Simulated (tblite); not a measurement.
Species: C5H8Cl (charge +1).
Atom-mapped SMILES: `[CH2:1]=[CH:2][CH+:3][CH2:4][CH2:5][Cl:6]` (hydrogens: H7, H8 on C1; H9 on C2; H10 on C3; H11, H12 on C4; H13, H14 on C5)
Bond orders are those of one Lewis drawing.

Computed with GFN2-xTB (tblite), gas phase: Langevin dynamics at 200 K from the optimised GFN2-xTB geometry, time step 0.5 fs, friction 0.01 fs⁻¹, 2000 steps. The instantaneous temperature is 2·E(kin)/(3Nk) with all 3N coordinates.

```json
{"t (fs)": "0", "T (K)": "155", "E(pot) above start (eV)": "0.000", "C1=C2 (Å)": "1.360", "C2–C3 (Å)": "1.397", "C3–C4 (Å)": "1.443", "C4–C5 (Å)": "1.543", "C5–Cl6 (Å)": "1.785", "C1–H7 (Å)": "1.079", "C1–C2–C3–C4 (°)": "180"}
{"t (fs)": "25", "T (K)": "114", "E(pot) above start (eV)": "0.231", "C1=C2 (Å)": "1.382", "C2–C3 (Å)": "1.377", "C3–C4 (Å)": "1.431", "C4–C5 (Å)": "1.554", "C5–Cl6 (Å)": "1.782", "C1–H7 (Å)": "1.061", "C1–C2–C3–C4 (°)": "-171"}
{"t (fs)": "50", "T (K)": "171", "E(pot) above start (eV)": "0.209", "C1=C2 (Å)": "1.385", "C2–C3 (Å)": "1.390", "C3–C4 (Å)": "1.432", "C4–C5 (Å)": "1.550", "C5–Cl6 (Å)": "1.806", "C1–H7 (Å)": "1.080", "C1–C2–C3–C4 (°)": "-171"}
{"t (fs)": "75", "T (K)": "158", "E(pot) above start (eV)": "0.210", "C1=C2 (Å)": "1.354", "C2–C3 (Å)": "1.413", "C3–C4 (Å)": "1.433", "C4–C5 (Å)": "1.528", "C5–Cl6 (Å)": "1.788", "C1–H7 (Å)": "1.111", "C1–C2–C3–C4 (°)": "-173"}
{"t (fs)": "100", "T (K)": "170", "E(pot) above start (eV)": "0.205", "C1=C2 (Å)": "1.360", "C2–C3 (Å)": "1.401", "C3–C4 (Å)": "1.439", "C4–C5 (Å)": "1.530", "C5–Cl6 (Å)": "1.838", "C1–H7 (Å)": "1.061", "C1–C2–C3–C4 (°)": "177"}
{"t (fs)": "125", "T (K)": "153", "E(pot) above start (eV)": "0.272", "C1=C2 (Å)": "1.370", "C2–C3 (Å)": "1.414", "C3–C4 (Å)": "1.450", "C4–C5 (Å)": "1.551", "C5–Cl6 (Å)": "1.750", "C1–H7 (Å)": "1.097", "C1–C2–C3–C4 (°)": "175"}
{"t (fs)": "150", "T (K)": "171", "E(pot) above start (eV)": "0.222", "C1=C2 (Å)": "1.356", "C2–C3 (Å)": "1.403", "C3–C4 (Å)": "1.441", "C4–C5 (Å)": "1.527", "C5–Cl6 (Å)": "1.862", "C1–H7 (Å)": "1.091", "C1–C2–C3–C4 (°)": "170"}
{"t (fs)": "175", "T (K)": "189", "E(pot) above start (eV)": "0.235", "C1=C2 (Å)": "1.375", "C2–C3 (Å)": "1.396", "C3–C4 (Å)": "1.449", "C4–C5 (Å)": "1.506", "C5–Cl6 (Å)": "1.728", "C1–H7 (Å)": "1.051", "C1–C2–C3–C4 (°)": "172"}
{"t (fs)": "200", "T (K)": "211", "E(pot) above start (eV)": "0.300", "C1=C2 (Å)": "1.388", "C2–C3 (Å)": "1.405", "C3–C4 (Å)": "1.416", "C4–C5 (Å)": "1.556", "C5–Cl6 (Å)": "1.882", "C1–H7 (Å)": "1.105", "C1–C2–C3–C4 (°)": "172"}
{"t (fs)": "225", "T (K)": "241", "E(pot) above start (eV)": "0.248", "C1=C2 (Å)": "1.356", "C2–C3 (Å)": "1.404", "C3–C4 (Å)": "1.396", "C4–C5 (Å)": "1.606", "C5–Cl6 (Å)": "1.747", "C1–H7 (Å)": "1.119", "C1–C2–C3–C4 (°)": "177"}
{"t (fs)": "250", "T (K)": "235", "E(pot) above start (eV)": "0.242", "C1=C2 (Å)": "1.363", "C2–C3 (Å)": "1.409", "C3–C4 (Å)": "1.409", "C4–C5 (Å)": "1.483", "C5–Cl6 (Å)": "1.839", "C1–H7 (Å)": "1.040", "C1–C2–C3–C4 (°)": "175"}
{"t (fs)": "275", "T (K)": "234", "E(pot) above start (eV)": "0.301", "C1=C2 (Å)": "1.379", "C2–C3 (Å)": "1.413", "C3–C4 (Å)": "1.438", "C4–C5 (Å)": "1.502", "C5–Cl6 (Å)": "1.770", "C1–H7 (Å)": "1.060", "C1–C2–C3–C4 (°)": "173"}
{"t (fs)": "300", "T (K)": "226", "E(pot) above start (eV)": "0.288", "C1=C2 (Å)": "1.369", "C2–C3 (Å)": "1.395", "C3–C4 (Å)": "1.406", "C4–C5 (Å)": "1.593", "C5–Cl6 (Å)": "1.756", "C1–H7 (Å)": "1.135", "C1–C2–C3–C4 (°)": "179"}
{"t (fs)": "325", "T (K)": "180", "E(pot) above start (eV)": "0.286", "C1=C2 (Å)": "1.373", "C2–C3 (Å)": "1.378", "C3–C4 (Å)": "1.399", "C4–C5 (Å)": "1.572", "C5–Cl6 (Å)": "1.818", "C1–H7 (Å)": "1.100", "C1–C2–C3–C4 (°)": "-179"}
{"t (fs)": "350", "T (K)": "166", "E(pot) above start (eV)": "0.263", "C1=C2 (Å)": "1.368", "C2–C3 (Å)": "1.421", "C3–C4 (Å)": "1.447", "C4–C5 (Å)": "1.565", "C5–Cl6 (Å)": "1.772", "C1–H7 (Å)": "1.065", "C1–C2–C3–C4 (°)": "-165"}
{"t (fs)": "375", "T (K)": "168", "E(pot) above start (eV)": "0.259", "C1=C2 (Å)": "1.358", "C2–C3 (Å)": "1.434", "C3–C4 (Å)": "1.458", "C4–C5 (Å)": "1.544", "C5–Cl6 (Å)": "1.778", "C1–H7 (Å)": "1.098", "C1–C2–C3–C4 (°)": "-156"}
{"t (fs)": "400", "T (K)": "152", "E(pot) above start (eV)": "0.418", "C1=C2 (Å)": "1.372", "C2–C3 (Å)": "1.410", "C3–C4 (Å)": "1.465", "C4–C5 (Å)": "1.539", "C5–Cl6 (Å)": "1.796", "C1–H7 (Å)": "1.082", "C1–C2–C3–C4 (°)": "-161"}
{"t (fs)": "425", "T (K)": "206", "E(pot) above start (eV)": "0.273", "C1=C2 (Å)": "1.397", "C2–C3 (Å)": "1.424", "C3–C4 (Å)": "1.465", "C4–C5 (Å)": "1.561", "C5–Cl6 (Å)": "1.772", "C1–H7 (Å)": "1.070", "C1–C2–C3–C4 (°)": "180"}
{"t (fs)": "450", "T (K)": "186", "E(pot) above start (eV)": "0.330", "C1=C2 (Å)": "1.383", "C2–C3 (Å)": "1.430", "C3–C4 (Å)": "1.429", "C4–C5 (Å)": "1.517", "C5–Cl6 (Å)": "1.799", "C1–H7 (Å)": "1.081", "C1–C2–C3–C4 (°)": "163"}
{"t (fs)": "475", "T (K)": "198", "E(pot) above start (eV)": "0.347", "C1=C2 (Å)": "1.334", "C2–C3 (Å)": "1.460", "C3–C4 (Å)": "1.422", "C4–C5 (Å)": "1.569", "C5–Cl6 (Å)": "1.777", "C1–H7 (Å)": "1.090", "C1–C2–C3–C4 (°)": "155"}
{"t (fs)": "500", "T (K)": "201", "E(pot) above start (eV)": "0.367", "C1=C2 (Å)": "1.347", "C2–C3 (Å)": "1.427", "C3–C4 (Å)": "1.431", "C4–C5 (Å)": "1.587", "C5–Cl6 (Å)": "1.766", "C1–H7 (Å)": "1.045", "C1–C2–C3–C4 (°)": "155"}
{"t (fs)": "525", "T (K)": "245", "E(pot) above start (eV)": "0.313", "C1=C2 (Å)": "1.372", "C2–C3 (Å)": "1.366", "C3–C4 (Å)": "1.394", "C4–C5 (Å)": "1.562", "C5–Cl6 (Å)": "1.772", "C1–H7 (Å)": "1.124", "C1–C2–C3–C4 (°)": "162"}
{"t (fs)": "550", "T (K)": "252", "E(pot) above start (eV)": "0.312", "C1=C2 (Å)": "1.412", "C2–C3 (Å)": "1.399", "C3–C4 (Å)": "1.430", "C4–C5 (Å)": "1.547", "C5–Cl6 (Å)": "1.791", "C1–H7 (Å)": "1.086", "C1–C2–C3–C4 (°)": "168"}
{"t (fs)": "575", "T (K)": "203", "E(pot) above start (eV)": "0.343", "C1=C2 (Å)": "1.380", "C2–C3 (Å)": "1.395", "C3–C4 (Å)": "1.425", "C4–C5 (Å)": "1.494", "C5–Cl6 (Å)": "1.813", "C1–H7 (Å)": "1.024", "C1–C2–C3–C4 (°)": "-179"}
{"t (fs)": "600", "T (K)": "212", "E(pot) above start (eV)": "0.287", "C1=C2 (Å)": "1.328", "C2–C3 (Å)": "1.402", "C3–C4 (Å)": "1.425", "C4–C5 (Å)": "1.514", "C5–Cl6 (Å)": "1.805", "C1–H7 (Å)": "1.120", "C1–C2–C3–C4 (°)": "-174"}
{"t (fs)": "625", "T (K)": "174", "E(pot) above start (eV)": "0.341", "C1=C2 (Å)": "1.330", "C2–C3 (Å)": "1.437", "C3–C4 (Å)": "1.441", "C4–C5 (Å)": "1.594", "C5–Cl6 (Å)": "1.800", "C1–H7 (Å)": "1.065", "C1–C2–C3–C4 (°)": "-172"}
{"t (fs)": "650", "T (K)": "191", "E(pot) above start (eV)": "0.308", "C1=C2 (Å)": "1.321", "C2–C3 (Å)": "1.440", "C3–C4 (Å)": "1.458", "C4–C5 (Å)": "1.565", "C5–Cl6 (Å)": "1.797", "C1–H7 (Å)": "1.071", "C1–C2–C3–C4 (°)": "-173"}
{"t (fs)": "675", "T (K)": "241", "E(pot) above start (eV)": "0.366", "C1=C2 (Å)": "1.358", "C2–C3 (Å)": "1.414", "C3–C4 (Å)": "1.447", "C4–C5 (Å)": "1.488", "C5–Cl6 (Å)": "1.840", "C1–H7 (Å)": "1.102", "C1–C2–C3–C4 (°)": "-177"}
{"t (fs)": "700", "T (K)": "159", "E(pot) above start (eV)": "0.506", "C1=C2 (Å)": "1.395", "C2–C3 (Å)": "1.395", "C3–C4 (Å)": "1.493", "C4–C5 (Å)": "1.475", "C5–Cl6 (Å)": "1.798", "C1–H7 (Å)": "1.072", "C1–C2–C3–C4 (°)": "171"}
{"t (fs)": "725", "T (K)": "255", "E(pot) above start (eV)": "0.323", "C1=C2 (Å)": "1.357", "C2–C3 (Å)": "1.380", "C3–C4 (Å)": "1.462", "C4–C5 (Å)": "1.595", "C5–Cl6 (Å)": "1.759", "C1–H7 (Å)": "1.093", "C1–C2–C3–C4 (°)": "172"}
{"t (fs)": "750", "T (K)": "190", "E(pot) above start (eV)": "0.459", "C1=C2 (Å)": "1.352", "C2–C3 (Å)": "1.391", "C3–C4 (Å)": "1.440", "C4–C5 (Å)": "1.652", "C5–Cl6 (Å)": "1.831", "C1–H7 (Å)": "1.073", "C1–C2–C3–C4 (°)": "172"}
{"t (fs)": "775", "T (K)": "222", "E(pot) above start (eV)": "0.289", "C1=C2 (Å)": "1.343", "C2–C3 (Å)": "1.389", "C3–C4 (Å)": "1.474", "C4–C5 (Å)": "1.534", "C5–Cl6 (Å)": "1.764", "C1–H7 (Å)": "1.093", "C1–C2–C3–C4 (°)": "175"}
{"t (fs)": "800", "T (K)": "196", "E(pot) above start (eV)": "0.374", "C1=C2 (Å)": "1.322", "C2–C3 (Å)": "1.383", "C3–C4 (Å)": "1.468", "C4–C5 (Å)": "1.505", "C5–Cl6 (Å)": "1.786", "C1–H7 (Å)": "1.099", "C1–C2–C3–C4 (°)": "-175"}
{"t (fs)": "825", "T (K)": "156", "E(pot) above start (eV)": "0.325", "C1=C2 (Å)": "1.329", "C2–C3 (Å)": "1.385", "C3–C4 (Å)": "1.469", "C4–C5 (Å)": "1.501", "C5–Cl6 (Å)": "1.808", "C1–H7 (Å)": "1.069", "C1–C2–C3–C4 (°)": "-161"}
{"t (fs)": "850", "T (K)": "118", "E(pot) above start (eV)": "0.448", "C1=C2 (Å)": "1.326", "C2–C3 (Å)": "1.376", "C3–C4 (Å)": "1.472", "C4–C5 (Å)": "1.532", "C5–Cl6 (Å)": "1.792", "C1–H7 (Å)": "1.106", "C1–C2–C3–C4 (°)": "-173"}
{"t (fs)": "875", "T (K)": "181", "E(pot) above start (eV)": "0.221", "C1=C2 (Å)": "1.340", "C2–C3 (Å)": "1.389", "C3–C4 (Å)": "1.487", "C4–C5 (Å)": "1.519", "C5–Cl6 (Å)": "1.768", "C1–H7 (Å)": "1.070", "C1–C2–C3–C4 (°)": "-173"}
{"t (fs)": "900", "T (K)": "148", "E(pot) above start (eV)": "0.297", "C1=C2 (Å)": "1.339", "C2–C3 (Å)": "1.369", "C3–C4 (Å)": "1.474", "C4–C5 (Å)": "1.503", "C5–Cl6 (Å)": "1.839", "C1–H7 (Å)": "1.082", "C1–C2–C3–C4 (°)": "174"}
{"t (fs)": "925", "T (K)": "173", "E(pot) above start (eV)": "0.231", "C1=C2 (Å)": "1.365", "C2–C3 (Å)": "1.366", "C3–C4 (Å)": "1.481", "C4–C5 (Å)": "1.531", "C5–Cl6 (Å)": "1.775", "C1–H7 (Å)": "1.089", "C1–C2–C3–C4 (°)": "159"}
{"t (fs)": "950", "T (K)": "134", "E(pot) above start (eV)": "0.345", "C1=C2 (Å)": "1.371", "C2–C3 (Å)": "1.373", "C3–C4 (Å)": "1.457", "C4–C5 (Å)": "1.526", "C5–Cl6 (Å)": "1.813", "C1–H7 (Å)": "1.055", "C1–C2–C3–C4 (°)": "167"}
{"t (fs)": "975", "T (K)": "182", "E(pot) above start (eV)": "0.241", "C1=C2 (Å)": "1.365", "C2–C3 (Å)": "1.414", "C3–C4 (Å)": "1.435", "C4–C5 (Å)": "1.504", "C5–Cl6 (Å)": "1.816", "C1–H7 (Å)": "1.111", "C1–C2–C3–C4 (°)": "-178"}
{"t (fs)": "1000", "T (K)": "134", "E(pot) above start (eV)": "0.280", "C1=C2 (Å)": "1.331", "C2–C3 (Å)": "1.404", "C3–C4 (Å)": "1.445", "C4–C5 (Å)": "1.518", "C5–Cl6 (Å)": "1.804", "C1–H7 (Å)": "1.084", "C1–C2–C3–C4 (°)": "-160"}
```

Task: From 500 fs on, how do temperature and potential energy compare with equipartition?

Result: The mean temperature of these 21 frames is 189 K against the target 200 K, and the mean potential energy 0.33 eV against 36 × kT/2 = 0.31 eV for 36 classical harmonic modes. For 14 atoms in a canonical ensemble the temperature itself scatters by T·√(2/(3N)) = 44 K; here its standard deviation is 39 K. The whole run lasts only 10 friction times of 100 fs, so these averages carry a wide statistical error.

Task: What are the kinetic and total energies of the listed frame with the highest potential energy?

Result: The one at 700 fs, 0.506 eV above the start. Its kinetic energy is 3NkT/2 = 0.288 eV at 159 K, so the sum is 0.79 eV; over the listed frames the sum runs from 0.28 to 0.80 eV, since the thermostat adds and removes energy.

Task: How much do the listed bonds fluctuate from 500 fs on?

Result: 
```tsv
bond	at the start (Å)	mean (Å)	standard deviation (Å)
C1=C2	1.360	1.352	0.024
C2–C3	1.397	1.395	0.021
C3–C4	1.443	1.453	0.024
C4–C5	1.543	1.536	0.043
C5–Cl6	1.785	1.797	0.024
C1–H7	1.079	1.083	0.024
```

The motion is classical and holds no zero-point motion.

The cost below is that of the whole dynamics run. The run took 11 s of wall time on one thread, Arm Neoverse V1 (aarch64), no GPU (shared host), and the process peaked at 0.18 GiB of memory.
